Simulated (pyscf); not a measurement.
Single points on ωB97X-D3(BJ)/def2-SVP structures (PySCF, gas phase).

PBE/def2-TZVP puts the barrier of H₂C=SiH–Cl + H₂ → H₂C=SiH₂ + HCl (four-centre exchange; singlet surface; Cl–Si, H–H broken, H–Si, Cl–H formed) at 1.63 eV and the reaction energy at +0.74 eV, from the separated reactants. What do r²SCAN/def2-TZVP, PBE0-D3(BJ)/def2-TZVP, ωB97M-D3(BJ)/def2-TZVP give on the same structures?

r²SCAN: ΔE‡ = 1.77 eV, ΔE = +0.81 eV; PBE0-D3(BJ): ΔE‡ = 1.75 eV, ΔE = +0.75 eV; ωB97M-D3(BJ): ΔE‡ = 1.96 eV, ΔE = +0.73 eV. PBE's barrier lies under all of them, by 0.12 to 0.33 eV. Its reaction energy lies within 0.07 eV of all of them. On the product side the descent ends in a complex, 0.20 eV under the separated species and 1.38 eV under the saddle at ωB97X-D3(BJ)/def2-TZVP. The same reactants have a lower exit, to H₃C–SiH₂–Cl (barrier +1.23 eV at ωB97M-D3(BJ)/def2-TZVP, against +1.96 eV here). H₂C=SiH–Cl lies 0.59 eV over its isomer H₃C–Si:–Cl [singlet] (electronic energy, ωB97M-D3(BJ)/def2-TZVP). One saddle was located; it need not be the lowest between these sides.
